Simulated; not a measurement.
The input, for the program:

```yaml
crystal:
  periodic: [false, false, false]
  atoms:
    - {symbol: Al, position_ang: [0.000000, 0.110749, 2.406469]}
    - {symbol: Mg, position_ang: [0.000000, -0.002788, -2.900028]}
    - {symbol: H, position_ang: [0.000000, -0.644954, 5.438133]}
    - {symbol: H, position_ang: [0.000000, -2.252456, 0.073056]}
basis:
  gaussian: {orbitals: 6-31G}
magnetization: {spin_polarized: false, initial_magnetization: 3}
correlation: {method: sc_nevpt2, electrons: all, active_space: {window: {electrons: 5, orbitals: 5}, places: [1, 2]}}
accuracy: high
scf: {omitted_lower_state_checks: [cluster_reference]}
```

```sh
$ dft run in.yaml --threads 1 --pin off --events-out ev --progress --plain --max-ram 2393MiB
```

Problem. One thing in this input was set wrong on purpose, beside settings that are merely unusual. What is the gravest fault, and what does the program do?

Solution. Two definitions of the active space. How the run ends: refused.
```
Error: invalid value for `correlation.active_space`: name one of window, places and ras
```

Time and hardware: the run behind this (4 atoms in its input) lasted 0.03 s of wall time on one thread of AMD EPYC 7B13. The host was shared, and the program was a development build.
